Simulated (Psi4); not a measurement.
# MgHSCl (SMILES [SH][Mg][Cl]) at MP2/cc-pVTZ

What is the vertical ionisation energy of MgHSCl at MP2/cc-pVTZ? The job is set up through a Python script.

Program for the calculation: Psi4 1.11.

2 further runs of the same task are left out: 1 that didn't finish, 1 set aside as unsound or not needed.

## Step 1: The molecule

MgHSCl: 4 atoms, total charge 0, spin state singlet. As SMILES, `[SH][Mg][Cl]`. Geometry: relaxed at PBE0-D4/def2-TZVP.

Bond lengths: S1–Mg2 2.277 Å, Mg2–Cl3 2.177 Å, S1–H4 1.345 Å. Angles: S1–Mg2–Cl3 179.3°, Mg2–S1–H4 92.5°.

## Step 2: The energy at MP2/cc-pVTZ

job.py reads:

```python
import psi4

psi4.set_memory('1600 MB')
psi4.set_num_threads(1)
psi4.set_output_file('clhmgs.out', False)

molecule = psi4.geometry("""
0 1
S     -0.60433441     2.97121639    -0.97188615
Mg    -0.45617989    -1.24003828    -0.10469083
Cl    -0.35791413    -5.27460356     0.69636408
H      1.52368617     3.42947497     0.34147351
units bohr
symmetry c1
""")

psi4.set_options({
    'basis': 'cc-pVTZ',
    'puream': True,
    'e_convergence': 1e-09,
    'd_convergence': 1e-08,
    'scf_type': 'pk',
    'num_frozen_docc': 11,
    'mp2_type': 'conv',
})

e_tot = psi4.energy("mp2")
print(f'mp2 energy: {e_tot:.10f} Eh')
```

Started as:

```bash
python job.py
```

clhmgs.out:

```text
[...]
  Running in c1 symmetry.
[...]
  Nuclear repulsion =  137.084831835941088
[...]
  Multiplicity = 1
[...]
  Nalpha       = 23
  Nbeta        = 23
[...]
    Number of basis functions: 116
[...]
   @RHF iter   1: -1057.33096172518844   -7.04364e-01   2.94800e-03 ADIIS/DIIS
[...]
   @RHF iter  10: -1057.40140946626843   -5.20686e-11   9.76270e-09 DIIS
[...]
    Orbital Energies [Eh]
    ---------------------
    Doubly Occupied:
       1A   -104.795744     2A    -91.932869     3A    -49.081028
       4A    -10.522171     5A     -8.936566     6A     -7.988425
       7A     -7.987853     8A     -7.987846     9A     -6.617879
      10A     -6.616791    11A     -6.616196    12A     -3.821917
      13A     -2.342777    14A     -2.342368    15A     -2.341002
      16A     -1.043819    17A     -0.932152    18A     -0.529955
      19A     -0.488919    20A     -0.446060    21A     -0.446006
      22A     -0.411473    23A     -0.372364
[...]
  @RHF Final Energy: -1057.40140946626843
   => Energetics <=
    Nuclear Repulsion Energy =            137.0848318359410882
    One-Electron Energy =               -1739.7681184660632425
    Two-Electron Energy =                 545.2818771638537783
    Total Energy =                      -1057.4014094662684329
[...]
 Multipole Moments:
 ------------------------------------------------------------------------------------
     Multipole            Electronic (a.u.)      Nuclear  (a.u.)        Total (a.u.)
 ------------------------------------------------------------------------------------
 L = 1.  Multiply by 2.5417464519 to convert [e a0] to [Debye]
 Dipole X            :         -0.7027875            0.9322652            0.2294777
 Dipole Y            :         -4.0741204            4.3303694            0.2562490
 Dipole Z            :          0.2834927           -0.1790903            0.1044024
 Magnitude           :                                                    0.3594766
[...]
	SCS-MP2 Total Energy (a.u.)        : -1057.81829028128891
	SOS-MP2 Total Energy (a.u.)        : -1057.78426890071637
	SCSN-MP2 Total Energy (a.u.)       : -1057.58104235569181
[...]
	SOS-PI-MP2 Total Energy (a.u.)     : -1057.84807880645758
[...]
	MP2 Total Energy (a.u.)            : -1057.82252313669301
[...]
```

Standard output:

```text
mp2 energy: -1057.8225231367 Eh
```

Wall time 52 s (1 thread of Intel Xeon 6975P-C (Granite Rapids), shared host); peak memory 0.93 GiB.

## Step 3: The doublet cation at the same level

clhmgs.xyz reads:

```xyz
4
ClHMgS
S     -0.319800     1.572300    -0.514300
Mg    -0.241400    -0.656200    -0.055400
Cl    -0.189400    -2.791200     0.368500
H      0.806300     1.814800     0.180700
```

calc.py reads:

```python
import psi4

psi4.set_memory('1600 MB')
psi4.set_num_threads(1)
psi4.set_output_file('clhmgs.out', False)

with open('clhmgs.xyz') as f:
    atoms = ''.join(f.readlines()[2:])
m = psi4.geometry('1 2\n' + atoms + 'symmetry c1')

psi4.set_options({
    'basis': 'cc-pVTZ',
    'reference': 'uhf',
    'puream': True,
    'e_convergence': 1e-09,
    'd_convergence': 1e-08,
    'scf_type': 'pk',
    'num_frozen_docc': 11,
    'mp2_type': 'conv',
    'maxiter': 200,
})

result, w = psi4.energy('mp2', return_wfn=True)
print(f'mp2 energy: {result:.10f} Eh')
```

Started as:

```bash
python calc.py
```

clhmgs.out:

```text
[...]
  Running in c1 symmetry.
[...]
  Nuclear repulsion =  137.084831854786188
[...]
  Multiplicity = 2
[...]
  Nalpha       = 23
  Nbeta        = 22
[...]
    Number of basis functions: 116
[...]
   @UHF iter   1: -1057.02048018160554   -3.93883e-01   2.46551e-03 ADIIS/DIIS
[...]
   @UHF iter  13: -1057.08159522270921   -1.20508e-11   6.31627e-09 DIIS
[...]
   @S^2 Observed:                7.630184396E-01
[...]
    Orbital Energies [Eh]
    ---------------------
    Alpha Occupied:
       1A   -104.939674     2A    -92.286686     3A    -49.297021
       4A    -10.664758     5A     -9.288609     6A     -8.130906
       7A     -8.130238     8A     -8.130216     9A     -6.984131
      10A     -6.965329    11A     -6.964195    12A     -4.036553
      13A     -2.557141    14A     -2.556988    15A     -2.556031
      16A     -1.291408    17A     -1.181315    18A     -0.841136
      19A     -0.761555    20A     -0.733971    21A     -0.622766
      22A     -0.581703    23A     -0.581652
    Alpha Virtual:
      24A     -0.161660    25A     -0.117947    26A     -0.111136
[...]
  @UHF Final Energy: -1057.08159522270921
   => Energetics <=
    Nuclear Repulsion Energy =            137.0848318547861879
    One-Electron Energy =               -1729.1309645557021213
    Two-Electron Energy =                 534.9645374782066938
    Total Energy =                      -1057.0815952227092112
  UHF NO Occupations:
  HONO-2 :   21  A 1.9995253
  HONO-1 :   22  A 1.9943268
[...]
 Multipole Moments:
 ------------------------------------------------------------------------------------
     Multipole            Electronic (a.u.)      Nuclear  (a.u.)        Total (a.u.)
 ------------------------------------------------------------------------------------
 L = 1.  Multiply by 2.5417464519 to convert [e a0] to [Debye]
 Dipole X            :         -0.6564985            0.9322652            0.2757666
 Dipole Y            :         -0.7668834            4.3303694            3.5634861
 Dipole Z            :         -0.2903784           -0.1790903           -0.4694687
 Magnitude           :                                                    3.6048413
[...]
	SCS-MP2 Total Energy (a.u.)        : -1057.45879098276782
	SOS-MP2 Total Energy (a.u.)        : -1057.42891097625056
	SCSN-MP2 Total Energy (a.u.)       : -1057.23936165711984
[...]
	SOS-PI-MP2 Total Energy (a.u.)     : -1057.48679693517397
[...]
	MP2 Total Energy (a.u.)            : -1057.46066503687848
[...]
```

On the terminal:

```text
mp2 energy: -1057.4606650369 Eh
```

It took 45 s on 1 thread of Intel Xeon 6975P-C (Granite Rapids), shared host; peak memory 0.93 GiB.

## Step 4: Outcome

At MP2/cc-pVTZ, 11 core orbitals frozen:

| quantity | value |
| --- | --- |
| singlet MgHSCl: total energy | -1057.82252 Eh |
| singlet MgHSCl: HOMO energy (Hartree–Fock orbitals) | -10.13 eV |
| singlet MgHSCl: LUMO energy (Hartree–Fock orbitals) | 0.63 eV |
| singlet MgHSCl: HOMO–LUMO gap (Hartree–Fock orbitals) | 10.76 eV |
| singlet MgHSCl: correlation energy (11 core orbitals frozen) | -421.1 mEh |
| doublet cation: total energy | -1057.46067 Eh |
| doublet cation: HOMO energy (Hartree–Fock orbitals) (highest over α and β) | -15.82 eV |
| doublet cation: LUMO energy (Hartree–Fock orbitals) (lowest over α and β) | -7.55 eV |
| doublet cation: correlation energy (11 core orbitals frozen) | -379.1 mEh |
| doublet cation: ⟨S²⟩ of the reference determinant | 0.763 |
| vertical ionisation energy (to the doublet cation) | 9.847 eV |

**Reading.** Removing an electron at fixed nuclei costs 9.85 eV (950 kJ/mol).
